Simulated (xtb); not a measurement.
xtb input (GFN2-xTB):

```bash
xtb mol.xyz --gfn 2 --sp --chrg 0 --uhf 2
```
mol.xyz:
```
11

C      0.89987723    -0.63980222     0.00820165
C      2.37731719    -0.24900855     0.01729122
C      0.00782472     0.58561474    -0.00172371
H      0.66398392    -1.24623472     0.88519130
H      0.67618002    -1.25155889    -0.86828578
H      3.01152601    -1.13632650     0.02439659
Cl    -1.74447778     0.13955873    -0.01255726
H      2.63841844     0.33933707    -0.86522713
H      2.62614223     0.34469621     0.89976719
H      0.15871891     1.20107121     0.88308760
H      0.17103800     1.19569335    -0.88807143
```

End of the output:

```
     8   1 H    0.997 --     2 C    0.986
     9   1 H    0.997 --     2 C    0.986
    10   1 H    0.959 --     3 C    0.907
    11   1 H    0.959 --     3 C    0.907
 ---------------------------------------------------------------------------

Topologies differ in total number of bonds
Writing topology from bond orders to xtbtopo.mol

molecular dipole:
                 x           y           z       tot (Debye)
 q only:        0.409      -0.032       0.003
   full:        1.357       0.204       0.009       3.488
molecular quadrupole (traceless):
                xx          xy          yy          xz          yz          zz
 q only:       -0.769      -0.104       0.618      -0.006      -0.002       0.151
  q+dip:       -7.435      -0.468       3.746      -0.076      -0.003       3.689
   full:       -6.919      -0.534       3.409      -0.071      -0.003       3.510

           -------------------------------------------------
Note: The following floating-point exceptions are signalling: IEEE_UNDERFLOW_FLAG IEEE_DENORMAL
normal termination of xtb
          | TOTAL ENERGY              -14.296658086071 Eh   |
          | GRADIENT NORM               0.199507546259 Eh/α |
          | HOMO-LUMO GAP               5.010439741436 eV   |
           -------------------------------------------------

------------------------------------------------------------------------
------------------------------------------------------------------------
 total:
 SCF:
```
